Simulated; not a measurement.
Rock-salt EuTe was calculated with LDA (PAW).

Numerical settings: plane-wave cutoff 520 eV, 14×14×14 k mesh, Fermi–Dirac smearing 0.05 eV, spin-polarised with parallel moments, scalar-relativistic PAW data made under PBE.

Cell (measured lattice):

```
EuTe
1.0
    0.00000     3.29900     3.29900
    3.29900     0.00000     3.29900
    3.29900     3.29900     0.00000
Eu Te
1 1
Direct
  0.00000   0.00000   0.00000
  0.50000   0.50000   0.50000
```
Starting moments (μB, in the order of the record's atoms Eu Te): 7.0 0.0.

Question: Give the computed magnetic moment (largest site, within a sphere).

Answer: 
* **magnetic moment (largest site, within a sphere)**: 6.85 μB

The run finds no gap.

Note: the magnetic order was assumed, not searched for or taken from measurement; the 4f shell is treated without U or exact exchange, so its levels and filling can be wrong; cell and atoms aren't relaxed at this level (pressure -4.4 GPa).

Moments are spin moments.

Spin–orbit coupling is not included.

Static lattice: no zero-point or thermal effects.

It cost around 29 core-seconds (rough) of CPU time.

The program is an electronic-structure code.
